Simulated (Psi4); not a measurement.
# doublet CH4O+: levels of theory compared

Wanted: a comparison of 5 runs (U-r2SCAN/def2-TZVP, U-revPBE/def2-TZVP, UB3LYP/def2-TZVP, UBHLYP/def2-TZVP, UPBE0/def2-TZVP) of doublet CH4O+. 

The results are computed with Psi4 1.11.

1 further run of the same task is left out (it didn't finish).

## Step 1: The system as given

CH4O+: 6 atoms, total charge +1, spin state doublet. As SMILES of the parent species, `CO`. The coordinates come from a PBE0-D4/def2-TZVP relaxation. That shape belongs to the parent species and isn't relaxed for this state.

Bond lengths: C1–O2 1.409 Å, C1–H3 1.090 Å, C1–H4 1.097 Å, C1–H5 1.097 Å, O2–H6 0.959 Å. Angles: C1–O2–H6 108.5°, O2–C1–H3 107.0°, O2–C1–H4 112.4°, O2–C1–H5 112.4°, H3–C1–H4 108.1°, H3–C1–H5 108.1°, H4–C1–H5 108.6°.

## Step 2: Energy and gradient at U-r2SCAN/def2-TZVP (run 1)

job.dat reads:

```
memory 1600 mb

molecule geom {
  1 2
  C     -0.088400    -0.207400    -0.275700
  O     -0.165000     0.316500     1.030100
  H     -0.864700    -0.968400    -0.360900
  H      0.878800    -0.683600    -0.479200
  H     -0.272700     0.554400    -1.043400
  H      0.512100     0.988500     1.129100
  symmetry c1
}

set {
  reference uks
  puream true
  e_convergence 1e-09
  d_convergence 1e-08
  scf_type pk
  dft_radial_points 99
  dft_spherical_points 590
  maxiter 100
}

result = gradient('r2scan/def2-TZVP')
```

On the command line:

```bash
psi4 -n 1 job.dat job.out
```

job.out:

```text
[...]
  Running in c1 symmetry.
[...]
  Nuclear repulsion =   40.458002606553038
[...]
  Multiplicity = 2
[...]
  Nalpha       = 9
  Nbeta        = 8
[...]
    Number of basis functions: 86
[...]
   @UKS iter   1:  -115.20765682028971    2.15796e-02   5.59029e-03 ADIIS/DIIS
[...]
   @UKS iter  12:  -115.31067754096406   -9.54969e-12   8.17224e-09 DIIS
[...]
   @S^2 Observed:                7.554110027E-01
[...]
    Orbital Energies [Eh]
    ---------------------
    Alpha Occupied:
       1A    -19.401163     2A    -10.382997     3A     -1.395846
       4A     -0.979622     5A     -0.832637     6A     -0.775246
       7A     -0.736739     8A     -0.641250     9A     -0.632151
    Alpha Virtual:
      10A     -0.224132    11A     -0.152101    12A     -0.119539
      13A     -0.105220    14A     -0.094636    15A      0.008655
      16A      0.009119    17A      0.048809    18A      0.125730
      19A      0.185806    20A      0.203646    21A      0.208195
      22A      0.248158    23A      0.268056    24A      0.285490
      25A      0.336098    26A      0.391310    27A      0.459331
[...]
  @UKS Final Energy:  -115.31067754096406
   => Energetics <=
    Nuclear Repulsion Energy =             40.4580026065530376
    One-Electron Energy =                -230.9936029521228420
    Two-Electron Energy =                  90.3226347661771172
    DFT Exchange-Correlation Energy =     -15.0977119615713793
    Empirical Dispersion Energy =           0.0000000000000000
    VV10 Nonlocal Energy =                  0.0000000000000000
    Total Energy =                       -115.3106775409640647
[...]
 Multipole Moments:
 ------------------------------------------------------------------------------------
     Multipole            Electronic (a.u.)      Nuclear  (a.u.)        Total (a.u.)
 ------------------------------------------------------------------------------------
 L = 1.  Multiply by 2.5417464519 to convert [e a0] to [Debye]
 Dipole X            :         -0.0451366            0.6406786            0.5955421
 Dipole Y            :          0.6960438           -0.3895885            0.3064553
 Dipole Z            :          1.6174438           -2.1569239           -0.5394801
 Magnitude           :                                                    0.8600139
[...]
  -Total Gradient:
     Atom            X                  Y                   Z
    ------   -----------------  -----------------  -----------------
       1        0.034729815933     0.023236563965    -0.020483260906
       2        0.009508499885     0.021475648003     0.027954993416
       3        0.000326121656    -0.001234102171    -0.003130279640
       4       -0.016017309692    -0.006782536488     0.000362974530
       5       -0.008794807814    -0.014483073128     0.003905833896
       6       -0.019766795139    -0.022276858354    -0.008722336625
[...]
```

It took 2 min on 1 thread of Intel Xeon Platinum 8259CL at 2.50GHz (Skylake/Cascade Lake), shared host; peak memory 0.98 GiB.

## Step 3: The energy at U-revPBE/def2-TZVP (run 2)

input.json reads:

```json
{
 "schema_name": "qcschema_input",
 "schema_version": 1,
 "molecule": {
  "schema_name": "qcschema_molecule",
  "schema_version": 2,
  "symbols": ["C", "O", "H", "H", "H", "H"],
  "geometry": [-0.16705179, -0.3919292, -0.52099749, -0.31180481, 0.59809832, 1.94660688, -1.63404618, -1.83001078, -0.68200216, 1.66069132, -1.29181678, -0.90555676, -0.51532831, 1.04766416, -1.97174024, 0.96772875, 1.86799427, 2.13368977],
  "molecular_charge": 1,
  "molecular_multiplicity": 2,
  "fix_symmetry": "c1",
  "fix_com": true,
  "fix_orientation": true
 },
 "driver": "energy",
 "model": {
  "method": "revpbe",
  "basis": "def2-TZVP"
 },
 "keywords": {
  "reference": "uks",
  "puream": true,
  "e_convergence": 1e-09,
  "d_convergence": 1e-08,
  "scf_type": "pk",
  "dft_radial_points": 99,
  "dft_spherical_points": 590,
  "maxiter": 100,
  "scf_properties": ["MULLIKEN_CHARGES", "LOWDIN_CHARGES", "MAYER_INDICES"]
 }
}
```

On the command line:

```bash
psi4 --qcschema input.json -n 1 --memory 1600MB
```

stdout (excerpt; [...] marks lines left out):

```text
[...]
  Running in c1 symmetry.
[...]
  Nuclear repulsion =   40.458002640286594
[...]
  Multiplicity = 2
[...]
  Nalpha       = 9
  Nbeta        = 8
[...]
    Number of basis functions: 86
[...]
   @UKS iter   1:  -115.21172422544693    7.01587e-02   6.21742e-03 ADIIS/DIIS
[...]
   @UKS iter  12:  -115.34411676897793   -1.64846e-12   7.61511e-09 DIIS
[...]
   @S^2 Observed:                7.525817337E-01
[...]
  @UKS Final Energy:  -115.34411676897793
   => Energetics <=
    Nuclear Repulsion Energy =             40.4580026402865940
    One-Electron Energy =                -231.0037891699129773
    Two-Electron Energy =                  90.3283224584635036
    DFT Exchange-Correlation Energy =     -15.1266526978150395
    Empirical Dispersion Energy =           0.0000000000000000
    VV10 Nonlocal Energy =                  0.0000000000000000
    Total Energy =                       -115.3441167689779263
[...]
 Multipole Moments:
 ------------------------------------------------------------------------------------
     Multipole            Electronic (a.u.)      Nuclear  (a.u.)        Total (a.u.)
 ------------------------------------------------------------------------------------
 L = 1.  Multiply by 2.5417464519 to convert [e a0] to [Debye]
 Dipole X            :          3.4040556           -3.0177036            0.3863520
 Dipole Y            :         -1.8052098            2.2270422            0.4218324
 Dipole Z            :        -10.8824923           11.0212607            0.1387684
 Magnitude           :                                                    0.5886146
[...]
  Mulliken Charges: (a.u.)
   Center  Symbol    Alpha    Beta     Spin     Total
       1     C     3.12754  3.05593  0.07162 -0.18347
       2     O     4.34204  3.62733  0.71471  0.03063
       3     H     0.38652  0.39087 -0.00435  0.22261
       4     H     0.42351  0.30793  0.11559  0.26856
       5     H     0.42369  0.30749  0.11619  0.26882
       6     H     0.29670  0.31045 -0.01375  0.39285
   Total alpha =  9.00000, Total beta =  8.00000, Total charge =  1.00000
  Lowdin Charges: (a.u.)
   Center  Symbol    Alpha    Beta     Spin     Total
[...]
```

The result, in JSON:

```text
{
 "driver": "energy",
 "model": {
  "method": "revpbe",
  "basis": "def2-TZVP"
 },
 "success": true,
 "return_result": -115.34411676897793,
 "properties": {
  "calcinfo_nbasis": 86,
  "calcinfo_nmo": 86,
  "calcinfo_nalpha": 9,
  "calcinfo_nbeta": 8,
  "calcinfo_natom": 6,
  "nuclear_repulsion_energy": 40.458002640286594,
  "return_energy": -115.34411676897793,
  "scf_one_electron_energy": -231.00378916991298,
  "scf_two_electron_energy": 90.3283224584635,
  "scf_xc_energy": -15.12665269781504,
  "scf_dipole_moment": [0.38635200558730043, 0.4218323937589634, 0.13876836716742424],
  "scf_total_energy": -115.34411676897793,
  "scf_iterations": 12
 }
}
```

Run time: 46 s. Hardware: 1 thread of Intel Xeon Platinum 8259CL at 2.50GHz (Skylake/Cascade Lake), shared host; peak memory 0.73 GiB.

Runs 3 to 4 aren't shown in full; the table further down has their settings and results.

## Step 4: A single-point energy at UPBE0/def2-TZVP (run 5)

calc.in reads:

```
memory 1.6 GB

molecule {
  1 2
  C     -0.16705179    -0.39192920    -0.52099749
  O     -0.31180481     0.59809832     1.94660688
  H     -1.63404618    -1.83001078    -0.68200216
  H      1.66069132    -1.29181678    -0.90555676
  H     -0.51532831     1.04766416    -1.97174024
  H      0.96772875     1.86799427     2.13368977
  units bohr
  symmetry c1
}

set basis def2-TZVP
set reference uks
set puream true
set e_convergence 1e-09
set d_convergence 1e-08
set scf_type pk
set dft_radial_points 99
set dft_spherical_points 590
set maxiter 100

E, wfn = energy("pbe0", return_wfn=True)
oeprop(wfn, "MULLIKEN_CHARGES", "LOWDIN_CHARGES", "DIPOLE", title="PBE0")
print_variables()
```

On the command line:

```bash
psi4 -i calc.in -o calc.out -n 1
```

calc.out (excerpt; [...] marks lines left out):

```text
[...]
  Running in c1 symmetry.
[...]
  Nuclear repulsion =   40.458002640286594
[...]
  Multiplicity = 2
[...]
  Nalpha       = 9
  Nbeta        = 8
[...]
    Number of basis functions: 86
[...]
   @UKS iter   1:  -115.17566071777152   -3.59244e-02   4.45991e-03 DIIS/ADIIS
[...]
   @UKS iter  12:  -115.24103924688386   -2.79954e-12   4.22172e-09 DIIS
[...]
   @S^2 Observed:                7.548920250E-01
[...]
  @UKS Final Energy:  -115.24103924688386
   => Energetics <=
    Nuclear Repulsion Energy =             40.4580026402865940
    One-Electron Energy =                -230.9615552344324669
    Two-Electron Energy =                  86.6608998182598782
    DFT Exchange-Correlation Energy =     -11.3983864709978580
    Empirical Dispersion Energy =           0.0000000000000000
    VV10 Nonlocal Energy =                  0.0000000000000000
    Total Energy =                       -115.2410392468838580
[...]
 Multipole Moments:
 ------------------------------------------------------------------------------------
     Multipole            Electronic (a.u.)      Nuclear  (a.u.)        Total (a.u.)
 ------------------------------------------------------------------------------------
 L = 1.  Multiply by 2.5417464519 to convert [e a0] to [Debye]
 Dipole X            :         -0.0465062            0.6406786            0.5941724
 Dipole Y            :          0.7048038           -0.3895885            0.3152153
 Dipole Z            :          1.6395482           -2.1569239           -0.5173757
 Magnitude           :                                                    0.8485748
[...]
  Mulliken Charges: (a.u.)
   Center  Symbol    Alpha    Beta     Spin     Total
       1     C     3.13093  3.10875  0.02219 -0.23968
       2     O     4.37248  3.58847  0.78401  0.03905
       3     H     0.38229  0.38559 -0.00330  0.23212
       4     H     0.41476  0.30761  0.10715  0.27762
       5     H     0.41492  0.30721  0.10771  0.27787
       6     H     0.28461  0.30237 -0.01776  0.41302
   Total alpha =  9.00000, Total beta =  8.00000, Total charge =  1.00000
  Lowdin Charges: (a.u.)
   Center  Symbol    Alpha    Beta     Spin     Total
[...]
```

Run time: 56 s. Hardware: 1 thread of Intel Xeon Platinum 8259CL at 2.50GHz (Skylake/Cascade Lake), shared host; peak memory 0.72 GiB.

## Step 5: Overview of the runs

```
run               level      task  energy (Eh)  HOMO energy (eV)  LUMO energy (eV)   ⟨S²⟩  wall time
  1  U-r2SCAN/def2-TZVP  gradient  -115.310678            -16.89            -14.64  0.755      2 min
  2  U-revPBE/def2-TZVP    energy  -115.344117            -16.56            -15.02  0.753       46 s
  3    UB3LYP/def2-TZVP  gradient  -115.375974            -17.97            -14.12  0.754       54 s
  4    UBHLYP/def2-TZVP  gradient  -115.307959            -19.72            -12.07  0.757       56 s
  5     UPBE0/def2-TZVP    energy  -115.241039            -18.18            -13.67  0.755       56 s
```

## Step 6: What came out

```
                                 quantity          value
                      run 5: total energy  -115.24104 Eh
run 5: HOMO energy (highest over α and β)      -18.18 eV
 run 5: LUMO energy (lowest over α and β)      -13.67 eV
                              run 5: ⟨S²⟩          0.755
```

**Reading.** Totals of different functionals can't be ranked against each other. All runs together took 5.5 min, the longest 2 min.
